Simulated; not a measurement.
This session for a rigid scan of one bond length of CH3Mg, SMILES [CH3][Mg] with the Python package of the program (0.2.0) holds a mistake.

The cells in order, each with its output:

In [1]:
```python
import dft as az
from ase import Atoms
import matplotlib.pyplot as plt
import numpy as np
```

In [2]:
```python
BASIS = 'def2-SVP'
FUNCTIONAL = 'b3lyp'
CHARGE = 0.5
```

In [3]:
```python
atoms = Atoms(['C', 'Mg', 'H', 'H', 'H'], positions=[
    (0.132, -0.2062, -0.1026),
    (-0.8542, 1.4254, 1.0221),
    (0.3237, -0.9912, 0.5536),
    (-0.5511, -0.5206, -0.8872),
    (0.9996, 0.219, -0.6272),
])
ch3mg = az.Crystal.molecule_from_ase(atoms)

symbols = [site.symbol for site in ch3mg.cartesian_sites]
start = np.array([site.position_ang for site in ch3mg.cartesian_sites])
axis = (start[1] - start[0]) / np.linalg.norm(start[1] - start[0])
moving = [1]
lengths, energies = [1.948, 2.036, 2.125, 2.214, 2.302, 2.391, 2.479, 2.612], []
for length in lengths:
    xyz = start.copy()
    xyz[moving] += (length - np.linalg.norm(start[1] - start[0])) * axis
    point = az.Crystal.molecule()
    for symbol, place in zip(symbols, xyz):
        point = point.atom(symbol, place.tolist())
    calc = (
        point.calculation()
        .basis(gaussian=BASIS)
        .functional(FUNCTIONAL)
        .spin('collinear', total=1)
        .charge(CHARGE)
    )
    r = calc.run(threads=1, backend='cpu').report
    energies.append(r['free_energy_ev'])
    print(f'r = {length:6.3f} A  E = {energies[-1]:.5f} eV  <S^2> = {abs(r["mean_field"]["state"]["spin_squared"]):.3f}')
```
```text
Traceback (most recent call last):
  File "<cell 3>", line 28, in <module>
    r = calc.run(threads=1, backend='cpu').report
        ~~~~~~~~^^^^^^^^^^^^^^^^^^^^^^^^^^
  ...
dft.RefusalError: invalid value for `total_charge`: a molecule in open space takes a whole number
```

Find the fault and give the corrected session.

The fault: a molecule's charge must be whole. Mended:

```diff
--- before
+++ after
@@
 FUNCTIONAL = 'b3lyp'
-CHARGE = 0.5
 
@@
         .spin('collinear', total=1)
-        .charge(CHARGE)
     )
```

The cells in order, each with its output:

(earlier cells as before)

**Cell 2**
```python
BASIS = 'def2-SVP'
FUNCTIONAL = 'b3lyp'
```

**Cell 3**
```python
atoms = Atoms(['C', 'Mg', 'H', 'H', 'H'], positions=[
    (0.132, -0.2062, -0.1026),
    (-0.8542, 1.4254, 1.0221),
    (0.3237, -0.9912, 0.5536),
    (-0.5511, -0.5206, -0.8872),
    (0.9996, 0.219, -0.6272),
])
ch3mg = az.Crystal.molecule_from_ase(atoms)

symbols = [site.symbol for site in ch3mg.cartesian_sites]
start = np.array([site.position_ang for site in ch3mg.cartesian_sites])
axis = (start[1] - start[0]) / np.linalg.norm(start[1] - start[0])
moving = [1]
lengths, energies = [1.948, 2.036, 2.125, 2.214, 2.302, 2.391, 2.479, 2.612], []
for length in lengths:
    xyz = start.copy()
    xyz[moving] += (length - np.linalg.norm(start[1] - start[0])) * axis
    point = az.Crystal.molecule()
    for symbol, place in zip(symbols, xyz):
        point = point.atom(symbol, place.tolist())
    calc = (
        point.calculation()
        .basis(gaussian=BASIS)
        .functional(FUNCTIONAL)
        .spin('collinear', total=1)
    )
    r = calc.run(threads=1, backend='cpu').report
    energies.append(r['free_energy_ev'])
    print(f'r = {length:6.3f} A  E = {energies[-1]:.5f} eV  <S^2> = {abs(r["mean_field"]["state"]["spin_squared"]):.3f}')
```
Output:
```text
r =  1.948 A  E = -6526.84893 eV  <S^2> = 0.753
r =  2.036 A  E = -6526.99976 eV  <S^2> = 0.754
r =  2.125 A  E = -6527.05872 eV  <S^2> = 0.754
r =  2.214 A  E = -6527.05182 eV  <S^2> = 0.756
r =  2.302 A  E = -6527.00079 eV  <S^2> = 0.757
r =  2.391 A  E = -6526.91995 eV  <S^2> = 0.759
r =  2.479 A  E = -6526.82261 eV  <S^2> = 0.762
r =  2.612 A  E = -6526.66122 eV  <S^2> = 0.766
```

**Cell 4**
```python
# quartic fit about the minimum
fit = np.polynomial.Polynomial.fit(lengths, np.array(energies) - min(energies), 4).convert()
roots = [r.real for r in fit.deriv().roots() if abs(r.imag) < 1e-9 and fit.deriv(2)(r.real) > 0]
r_e = min(roots, key=lambda r: abs(r - lengths[int(np.argmin(energies))]))
print(f'minimum of the fit at {r_e:.4f} A, force constant {fit.deriv(2)(r_e):.2f} eV/A^2')
plt.figure(figsize=(4.5, 3))
plt.plot(lengths, np.array(energies) - min(energies), 'o-')
plt.xlabel('bond length (A)')
plt.ylabel('E - E(min) (eV)')
plt.tight_layout()
plt.savefig('scan.png', dpi=100)
```
Output:
```text
minimum of the fit at 2.1572 A, force constant 7.34 eV/A^2
```

What to keep in mind:
- Total energies depend on the basis set; only differences at equal settings carry meaning.
- The rest of the molecule is held rigid at a force-field or estimated start geometry, and the basis set is modest; single-reference methods fail as a bond breaks.
- The species is open-shell (spin multiplicity 2).
- b3lyp holds the VWN-RPA fit, as in Gaussian; the form of ORCA and Turbomole is b3lyp5.
- Run time: 18 s on 1 thread of Arm Neoverse V1, on a shared host, peak memory 0.21 GiB.
